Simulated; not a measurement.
This script drives the program, Python API.

`c3h5fo.xyz`
```text
10

C    -0.84680    0.18120   -1.70640
C    -0.47390   -0.10500   -0.49900
F    -1.19830   -1.02760    0.18290
O     0.72540    0.50370    0.03150
C     0.92260   -0.01190    1.32280
H    -0.36800    0.98030   -2.31130
H    -1.75060   -0.24080   -2.13190
H     1.85510    0.51480    1.71030
H     1.12270   -1.06490    1.35780
H     0.09500    0.21900    2.04630
```

Script `ip_c3h5fo.py`:
```python
'''Removing and adding an electron on C3H5FO at fixed geometry.'''

import dft as az

SETTINGS = {
    'basis_set': 'def2-SVPD',
    'xc': 'r2scan0',
}


def energy(molecule, charge=0, unpaired=0):
    calc = molecule.calculation().basis(gaussian=SETTINGS['basis_set']).functional(SETTINGS['xc'])
    if charge:
        calc = calc.charge(charge)
    if unpaired:
        calc = calc.spin('collinear', total=unpaired)
    report = calc.run(threads=1, backend='cpu').report
    if report['published_state_doubts']:
        print('  doubts:', report['published_state_doubts'])
    return report['free_energy_ev']


def main() -> None:
    mol = az.Crystal.molecule_from_extxyz('c3h5fo.xyz')

    # delta-SCF style differences, no relaxation
    parent = energy(mol, 0, 0)
    cation = energy(mol, 1, 1)
    print(f'E(N)   = {parent:.5f} eV')
    print(f'E(N-1) = {cation:.5f} eV  (1 unpaired)')
    print(f'vertical ionisation energy {cation - parent:.3f} eV')
    anion = energy(mol, -1, 1)
    print(f'E(N+1) = {anion:.5f} eV  (1 unpaired)')
    print(f'vertical electron affinity {parent - anion:.3f} eV' + ('' if anion < parent else ' (unbound in this basis)'))
    print(f'fundamental gap IP - EA = {cation + anion - 2 * parent:.3f} eV')


if __name__ == '__main__':
    main()
```

It is started by `python ip_c3h5fo.py`. Estimate its wall time and peak memory on 1 thread of Arm Neoverse V1, on a shared host.

It took about 93 s, with a peak of 0.52 GiB, for 3 runs of the engine.

Output of `python ip_c3h5fo.py`:
```text
E(N)   = -7943.92281 eV
E(N-1) = -7934.58181 eV  (1 unpaired)
vertical ionisation energy 9.341 eV
E(N+1) = -7942.15854 eV  (1 unpaired)
vertical electron affinity -1.764 eV (unbound in this basis)
fundamental gap IP - EA = 11.105 eV
```

At this unrelaxed geometry removing an electron costs 9.34 eV and an added one is unbound in this basis (by 1.76 eV).

Notes:
- Total energies depend on the basis set; only differences at equal settings carry meaning.
- The geometry is a force-field or estimated start, not a minimum of this method, and the basis set is short of its limit. All parts are taken at fixed geometry, without zero-point energy. At an unrelaxed start these energies can be a whole eV from those at the minimum, and a small affinity can change sign.
- A negative electron affinity means that the anion is unbound here; its size hangs on the basis and tends to about zero as the basis grows, and so does its part in any gap built on it.

(Lines on the test bed's own set-up are left out of the output.)
